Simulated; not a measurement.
System: rock-salt SrS. Method: RPBE (plane waves, PAW).

Numerical settings: plane-wave cutoff 520 eV, 10×10×10 k mesh, Fermi–Dirac smearing 0.01 eV, scalar-relativistic PAW data made under PBE.

Response to compression and expansion:

| V (Å³/atom) | P (GPa) | direct gap at Γ (eV) | smallest gap on the k mesh (eV) |
|---|---|---|---|
| 27.150 | 3.07 | 3.912 | 2.613 |
| 27.728 | 1.93 | 3.799 | 2.656 |
| 28.306 | 0.91 | 3.691 | 2.695 |
| 28.883 | -0.01 | 3.588 | 2.730 |
| 29.461 | -0.83 | 3.488 | 2.763 |
| 30.039 | -1.58 | 3.393 | 2.792 |
| 30.616 | -2.25 | 3.301 | 2.819 |

The fundamental gap (2.73 eV at the equilibrium volume, with added k points) lies elsewhere than Γ–Γ.

Spin–orbit coupling is not included.

The program is a quantum-chemistry and plane-wave code.
